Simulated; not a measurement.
C3H5N, SMILES NC1=CC1, vertical energies of changing the electron count

Program: the DFT code, driven from Python.

Typed at the interpreter:
```pycon
>>> import dft as az
>>> from ase import Atoms
>>> BASIS_SET = "def2-SVPD"
>>> XC = "hf"
>>> def energy_of(molecule, charge=0, unpaired=0):
...     calc = molecule.calculation().basis(gaussian=BASIS_SET).functional(XC)
...     if charge:
...         calc = calc.charge(charge)
...     if unpaired:
...         calc = calc.spin("collinear", total=unpaired)
...     return calc.run().report["free_energy_ev"]
...
>>> atoms = Atoms(["N", "C", "C", "C", "H", "H", "H", "H", "H"], positions=[
...     (-0.3352, 1.2043, -0.811),
...     (0.0754, 0.1529, -0.2542),
...     (0.9254, -0.736, 0.046),
...     (-0.2974, -0.8792, 0.6024),
...     (0.3394, 1.8941, -1.1351),
...     (-1.146, 1.7108, -0.3227),
...     (1.9735, -1.1139, 0.0025),
...     (-0.4583, -0.641, 1.6447),
...     (-0.9884, -1.6383, 0.2104),
... ])
>>> mol = az.Crystal.molecule_from_ase(atoms)
>>> parent = energy_of(mol, 0, 0)
>>> cation = energy_of(mol, 1, 1)
>>> print(f"E(N)   = {parent:.5f} eV")
E(N)   = -4645.19989 eV
>>> print(f"E(N-1) = {cation:.5f} eV  (1 unpaired)")
E(N-1) = -4638.49711 eV  (1 unpaired)
>>> print(f"vertical ionisation energy {cation - parent:.3f} eV")
vertical ionisation energy 6.703 eV
>>> anion = energy_of(mol, -1, 1)
>>> print(f"E(N+1) = {anion:.5f} eV  (1 unpaired)")
E(N+1) = -4642.66854 eV  (1 unpaired)
>>> print(f"vertical electron affinity {parent - anion:.3f} eV" + ("" if anion < parent else " (unbound in this basis)"))
vertical electron affinity -2.531 eV (unbound in this basis)
>>> print(f"fundamental gap IP - EA = {cation + anion - 2 * parent:.3f} eV")
fundamental gap IP - EA = 9.234 eV
```

At this unrelaxed geometry removing an electron costs 6.70 eV and an added one is unbound in this basis (by 2.53 eV).

Notes:
- Total energies depend on the basis set; only differences at equal settings carry meaning.
- The geometry is a force-field or estimated start, not a minimum of this method, and the basis set is short of its limit. All parts are taken at fixed geometry, without zero-point energy. At an unrelaxed start these energies can be a whole eV from those at the minimum, and a small affinity can change sign.
- Hartree-Fock leaves correlation out, so bond, atomisation and ionisation energies come out well too low.
- A negative electron affinity means that the anion is unbound here; its size hangs on the basis and tends to about zero as the basis grows, and so does its part in any gap built on it.
- The whole script took 7.1 s on 1 thread of Arm Neoverse V2, with other jobs on the host, peak memory 0.31 GiB.
